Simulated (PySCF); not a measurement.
## EPR parameters of 1,5-naphthyridine radical anion

1,5-naphthyridine radical anion, C8H6N2 (charge -1 and doublet state).
Structure used (PBE0-D3(BJ)/def2-SVP), in Å, numbered top down from 1:
```xyz
16
C8H6N2 angstrom
C      2.4719    0.0208   -0.3572
C      2.1298    1.1254    0.4100
N      0.8796    1.4276    0.7914
C     -0.1175    0.5950    0.4008
C     -1.4555    0.8591    0.7720
C     -2.4735   -0.0187    0.3543
C     -2.1317   -1.1232   -0.4131
N     -0.8815   -1.4253   -0.7946
C      0.1154   -0.5926   -0.4037
C      1.4534   -0.8567   -0.7744
H      3.5176   -0.1581   -0.6287
H      2.9159    1.8196    0.7435
H     -1.6547    1.7467    1.3779
H     -3.5192    0.1600    0.6259
H     -2.9179   -1.8172   -0.7468
H      1.6526   -1.7445   -1.3801
```

Identity: `c1cnc2cccnc2c1` (1,5-naphthyridine radical anion) [SMILES of the parent framework; charge -1 and doublet state].

Computed, not measured: PySCF 2.14.0, UKS B3LYP, IGLO-III on C N, pcH-1 on H, non-relativistic, mean-field spin-orbit, GIAO. Whether the extra electron is bound in the gas phase wasn't checked; a finite basis holds it in any case. The geometry's basis has no diffuse functions, a weakness for an anion. The SCF solution wasn't tested for stability. No frequencies were computed at this geometry's level, so the symmetric structure isn't shown to be a minimum.

* g1, g2, g3: 2.00211, 2.00360, 2.00375
* g_iso: 2.00315
* Form of g: close to axial: the two nearest values differ by 10 % of g3 − g1
* ⟨S²⟩: 0.7608 (exact 0.7500)
* HOMO–LUMO gap, α and β orbitals: 2.65, 4.67 eV
* Total energy: -418.14073 Eh

Hyperfine couplings atom by atom, in MHz; T1 to T3 are the principal values of the dipolar part:

| atom | isotope | a_iso | T1 | T2 | T3 | Mulliken spin population |
| --- | --- | --- | --- | --- | --- | --- |
| C1 | 13C | -5.9 | -5.2 | -4.0 | 9.2 | 0.04 |
| C2 | 13C | -1.8 | -7.4 | -5.9 | 13.3 | 0.08 |
| N3 | 14N | 8.3 | -9.1 | -9.0 | 18.1 | 0.19 |
| C4 | 13C | -16.4 | -8.7 | 3.2 | 5.5 | -0.08 |
| C5 | 13C | 20.0 | -22.0 | -21.5 | 43.5 | 0.30 |
| C6 | 13C | -5.9 | -5.2 | -4.0 | 9.2 | 0.04 |
| C7 | 13C | -1.8 | -7.4 | -5.9 | 13.3 | 0.08 |
| N8 | 14N | 8.3 | -9.1 | -9.0 | 18.1 | 0.19 |
| C9 | 13C | -16.4 | -8.7 | 3.2 | 5.5 | -0.08 |
| C10 | 13C | 20.0 | -22.0 | -21.5 | 43.5 | 0.30 |
| H11 | 1H | -4.9 | -3.1 | -1.3 | 4.3 | -0.01 |
| H12 | 1H | -7.7 | -4.1 | -1.2 | 5.2 | -0.01 |
| H13 | 1H | -18.7 | -10.1 | -0.5 | 10.7 | -0.02 |
| H14 | 1H | -4.9 | -3.1 | -1.3 | 4.3 | -0.01 |
| H15 | 1H | -7.7 | -4.1 | -1.2 | 5.2 | -0.01 |
| H16 | 1H | -18.7 | -10.1 | -0.5 | 10.7 | -0.02 |

Largest spin populations (Mulliken): C5 (+0.30), C10 (+0.30), N8 (+0.19) and N3 (+0.19). Four atoms exceed +0.15. The positive populations add up to 1.21 and the negative ones to -0.21, together 2S = 1.

Axes: g1 is normal to the molecular plane and g2 points within 11° of the C10–H16 bond.

Under fast tumbling the dipolar parts average out, and these isotropic splittings remain: 2 × 1H (H13/H16, I = 1/2, 3 lines) with 0.67 mT, 2 × 14N (N3/N8, I = 1, 5 lines) with 0.30 mT, 2 × 1H (H12/H15, I = 1/2, 3 lines) with 0.27 mT and 2 × 1H (H11/H14, I = 1/2, 3 lines) with 0.17 mT.

The 13C coupling of C5/C10 (mean 20.0 MHz) shows only in satellite lines or after enrichment, since that isotope makes up about 1.07 % of natural carbon.

The spin density at the nucleus, in bohr⁻³, is negative for C4/C9 (-0.0146), C1/C6 (-0.0053) and H13/H16 (-0.0042), for instance. A restricted open-shell determinant has no negative spin density anywhere; here it arises because α and β orbitals differ (spin polarisation).

Cost: the PySCF run behind this (16 atoms in its input) took 2.5 min (wall time) on one thread (processor not recorded).
